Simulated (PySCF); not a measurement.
# C4H6O2 (methacrylic acid): levels of theory compared

We compute a comparison of 6 runs (BLYP/def2-SVP, PBE/def2-SVP, TPSS/def2-SVP, r2SCAN/def2-SVP, revPBE/def2-SVP, CCSD(T)/def2-SVP) of C4H6O2 (methacrylic acid). 

The calculation is run with PySCF 2.14.0.

## (1) Starting point

C4H6O2: 12 atoms, total charge 0, spin state singlet. SMILES: `C=C(C)C(=O)O`. Geometry: relaxed at GFN2-xTB. This is one conformer, not always the lowest.

Bond lengths: C1–C2 1.330 Å, C2–C3 1.494 Å, C2–C4 1.485 Å, C4–O5 1.206 Å, C4–O6 1.342 Å, C1–H7 1.076 Å, C1–H8 1.077 Å, C3–H9 1.089 Å, C3–H10 1.089 Å, C3–H11 1.086 Å, O6–H12 0.970 Å. Some angles: C1–C2–C3 124.4°, C1–C2–C4 118.3°, C3–C2–C4 117.3°, C2–C4–O5 125.2°, C2–C4–O6 113.0°, O5–C4–O6 121.9°, C2–C1–H7 122.0°, C2–C1–H8 120.5°, C2–C3–H9 110.1°, C2–C3–H10 110.1°.

## (2) The energy at BLYP/def2-SVP (run 1)

input.py

```python
from pyscf import gto, dft

system = gto.M(
    atom=[
    ('C', (-0.526110, -1.451520, -0.688140)),
    ('C', (-0.052500, -0.344590, -0.123660)),
    ('C', (1.223740, -0.269690, 0.649450)),
    ('C', (-0.838050, 0.907420, -0.263600)),
    ('O', (-1.874150, 1.013120, -0.871390)),
    ('O', (-0.277200, 1.950690, 0.367890)),
    ('H', (-0.006630, -2.391980, -0.622930)),
    ('H', (-1.455010, -1.432790, -1.232470)),
    ('H', (1.029520, 0.085800, 1.660140)),
    ('H', (1.904510, 0.438700, 0.180210)),
    ('H', (1.698570, -1.245620, 0.696710)),
    ('H', (-0.826690, 2.740470, 0.247770)),
],
    max_memory=1860,
    verbose=3,
    basis='def2-svp',
    spin=0,
)

mf = dft.RKS(system, xc='blyp')
mf.conv_tol = 1e-10
mf.grids.level = 5
mf.kernel()
if not mf.converged:
    mf = mf.newton().run(mf.mo_coeff, mf.mo_occ)

e_tot = mf.e_tot
print('Final energy', e_tot)
```

The run is started by

```console
$ OMP_NUM_THREADS=1 python input.py
```

The program printed:

```text
converged SCF energy = -306.153676677988
Final energy -306.1536766779882
```

Wall time 51 s (1 thread of Intel Xeon at 2.70GHz, shared host); peak memory 0.62 GiB.

## (3) The energy at PBE/def2-SVP (run 2)

input.py: that of step 2 with these lines changed.

```diff
@@ -2,3 +2,3 @@
 
-system = gto.M(
+molecule = gto.M(
     atom=[
@@ -17,16 +17,17 @@
 ],
+    charge=0,
+    spin=0,
+    basis='def2-svp',
     max_memory=1860,
-    verbose=3,
-    basis='def2-svp',
-    spin=0,
+    verbose=4,
 )
 
-mf = dft.RKS(system, xc='blyp')
-mf.conv_tol = 1e-10
-mf.grids.level = 5
-mf.kernel()
-if not mf.converged:
-    mf = mf.newton().run(mf.mo_coeff, mf.mo_occ)
+ks = dft.RKS(molecule, xc='pbe')
+ks.conv_tol = 1e-10
+ks.grids.level = 5
+ks.kernel()
+if not ks.converged:
+    ks = ks.newton().run(ks.mo_coeff, ks.mo_occ)
 
-e_tot = mf.e_tot
-print('Final energy', e_tot)
+e_tot = ks.e_tot
+print(f'total energy: {e_tot:.8f} hartree')
```

The run is started by

```console
$ OMP_NUM_THREADS=1 python input.py
```

The program printed:

```text
PySCF version 2.14.0

[... 89 lines left out ...]
converged SCF energy = -305.896332643602
total energy: -305.89633264 hartree
```

Run time: 53 s. Hardware: 1 thread of Intel Xeon at 2.70GHz, shared host; peak memory 0.62 GiB.

Runs 3 to 5 aren't shown in full; the table further down has their settings and results.

## (4) A single-point energy at CCSD(T)/def2-SVP (run 6)

run.py

```python
from pyscf import gto, cc

mol = gto.M(
    atom='''
C   -0.526110  -1.451520  -0.688140
C   -0.052500  -0.344590  -0.123660
C    1.223740  -0.269690   0.649450
C   -0.838050   0.907420  -0.263600
O   -1.874150   1.013120  -0.871390
O   -0.277200   1.950690   0.367890
H   -0.006630  -2.391980  -0.622930
H   -1.455010  -1.432790  -1.232470
H    1.029520   0.085800   1.660140
H    1.904510   0.438700   0.180210
H    1.698570  -1.245620   0.696710
H   -0.826690   2.740470   0.247770
''',
    basis='def2-svp',
    max_memory=1860,
    verbose=4,
)

calc0 = mol.RHF()
calc0.conv_tol = 1e-10
calc0.kernel()
if not calc0.converged:
    calc0 = calc0.newton().run(calc0.mo_coeff, calc0.mo_occ)

mycc = cc.CCSD(calc0, frozen=6)
mycc.kernel()
e_t = mycc.ccsd_t()
e_final = mycc.e_tot + e_t
print('E(%s) = %.9f' % ('CCSD(T)', e_final))
```

The run is started by

```console
$ OMP_NUM_THREADS=1 python run.py
```

The program printed:

```text
PySCF version 2.14.0

[... 72 lines left out ...]
converged SCF energy = -304.465256652029
[... 12 lines left out ...]
Init t2, MP2 energy = -305.362046285134  E_corr(MP2) -0.896789633105217
[... 14 lines left out ...]
CCSD converged
[... 2 lines left out ...]
E(CCSD(T)) = -305.435567221
```

Run time: 3.1 min. Hardware: 1 thread of Intel Xeon at 2.70GHz, shared host; peak memory 1.4 GiB.

## (5) The series

```
run             level  integration grid  frozen core orbitals  energy (Eh)  dipole moment (D) of the reference  HOMO energy (eV)  LUMO energy (eV)  wall time
  1     BLYP/def2-SVP                 5                     –  -306.153677                                1.69             -5.96             -1.83       51 s
  2      PBE/def2-SVP                 5                     –  -305.896333                                1.72             -6.11             -2.01       53 s
  3     TPSS/def2-SVP                 5                     –  -306.302847                                1.71             -6.21             -1.88       80 s
  4   r2SCAN/def2-SVP                 5                     –  -306.087055                                1.80             -6.53             -1.94       71 s
  5   revPBE/def2-SVP                 5                     –  -306.168401                                1.71             -6.05             -1.94       50 s
  6  CCSD(T)/def2-SVP                 –                     6  -305.435567                                1.91            -10.33              2.82    3.1 min
```

## (6) Results

```
                                          quantity          value
                               run 6: total energy  -305.43557 Eh
       run 6: dipole moment (Hartree–Fock density)         1.91 D
        run 6: HOMO energy (Hartree–Fock orbitals)      -10.33 eV
        run 6: LUMO energy (Hartree–Fock orbitals)        2.82 eV
      run 6: HOMO–LUMO gap (Hartree–Fock orbitals)       13.15 eV
run 6: correlation energy (6 core orbitals frozen)     -970.3 mEh
                             run 6: (T) correction     -31.44 mEh
                              run 6: T1 diagnostic          0.014
```

What this shows: Over runs 1, 2, 3, 4, 5 the dipole moment (its size) runs from 1.69 D (BLYP/def2-SVP) to 1.80 D (r2SCAN/def2-SVP). Over runs 1, 2, 3, 4, 5 the HOMO–LUMO gap runs from 4.10 eV (PBE/def2-SVP) to 4.59 eV (r2SCAN/def2-SVP). Totals of different functionals can't be ranked against each other. All runs together took 8.2 min, the longest 3.1 min.
